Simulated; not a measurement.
Input (CCSD(T)/aug-cc-pVDZ):

Input:
```yaml
crystal:
  periodic: [false, false, false]
  atoms:
    - {symbol: C, position_ang: [0.00327342, 0.02137882, 0.11257968]}
    - {symbol: C, position_ang: [0.09532447, 0.42175209, 1.31948097]}
    - {symbol: C, position_ang: [-0.04988734, -0.27325839, -1.20303702]}
    - {symbol: H, position_ang: [-0.15282464, -0.23863109, 2.15258061]}
    - {symbol: H, position_ang: [0.80620451, -0.68175225, -1.73348371]}
    - {symbol: H, position_ang: [-0.94564319, -0.09885182, -1.79323865]}
basis:
  gaussian:
    orbitals: aug-cc-pVDZ
total_charge: -1
magnetization: {spin_polarized: false}
correlation: {method: ccsd_t, electrons: outside_noble_gas}
output: {forces: true}
```

Output:

```
Functional definition: HF
integrals: 0.12 GiB planned
969 factors; integrals over basis functions are off by at most 7.4e-4 eV
mean field: 0.21 GiB planned
mean field evaluation 1: about -3134.3093 eV, gradient 2.1e1 eV
mean field evaluation 2: about -3134.3096 eV, gradient 2.1e1 eV
mean field evaluation 4: about -3135.8969 eV, gradient 4.1e0 eV
mean field evaluation 8: about -3135.9711 eV, gradient 1.7e-1 eV
mean field evaluation 16: about -3135.9598 eV, gradient 1.1e0 eV
mean field -3135.97166070 eV, -115.2448328926 hartree, gradient 1.4e-6 eV, S^2 0.000000; 0 other end points of the search recorded, 0 dependent functions left out
3 core orbitals not correlated
reference -3135.97166070 eV, -115.2448328926 hartree; 8, 8 occupied and 85, 85 virtual orbitals, 969 factors
densities: 0.53 GiB planned
second order -11.48331771 eV of doubles, -0.00000000 eV of singles
coupled cluster: 0.36 GiB planned
cycle   1  -11.67663121 eV  change   -1.9e-1 eV  update   9.6e-2
cycle   2  -12.02910497 eV  change   -3.5e-1 eV  update   3.0e-2
cycle   3  -12.12384157 eV  change   -9.5e-2 eV  update   1.8e-2
cycle   4  -12.12076039 eV  change    3.1e-3 eV  update   5.7e-3
cycle   5  -12.11969853 eV  change    1.1e-3 eV  update   2.9e-3
cycle   6  -12.11966057 eV  change    3.8e-5 eV  update   1.2e-3
cycle   7  -12.11927892 eV  change    3.8e-4 eV  update   6.2e-4
cycle   8  -12.11917117 eV  change    1.1e-4 eV  update   2.9e-4
cycle   9  -12.11923710 eV  change   -6.6e-5 eV  update   1.3e-4
cycle  10  -12.11922241 eV  change    1.5e-5 eV  update   5.4e-5
cycle  11  -12.11920950 eV  change    1.3e-5 eV  update   2.5e-5
cycle  12  -12.11922847 eV  change   -1.9e-5 eV  update   1.1e-5
cycle  13  -12.11923275 eV  change   -4.3e-6 eV  update   4.0e-6
cycle  14  -12.11923681 eV  change   -4.1e-6 eV  update   1.9e-6
perturbative correction -0.58875837 eV, -0.0216364710 hartree
the calculation of the forces begins
Total energy: -3148.67965588 eV, -115.7118431018 hartree
Atom 0 at     0.003273     0.021379     0.112580 Å, force    -0.120266    -0.429602    -0.664828 eV/Å
Atom 1 at     0.095324     0.421752     1.319481 Å, force     0.268944     1.002562     1.895159 eV/Å
Atom 2 at    -0.049887    -0.273258    -1.203037 Å, force    -0.041410    -0.243245    -1.158792 eV/Å
Atom 3 at    -0.152825    -0.238631     2.152581 Å, force    -0.094617    -0.245508     0.379017 eV/Å
Atom 4 at     0.806205    -0.681752    -1.733484 Å, force     0.386241    -0.172724    -0.211888 eV/Å
Atom 5 at    -0.945643    -0.098852    -1.793239 Å, force    -0.398891     0.088517    -0.238669 eV/Å
Dipole moment:    -0.112881    -0.370741    -0.307162 e Å
```
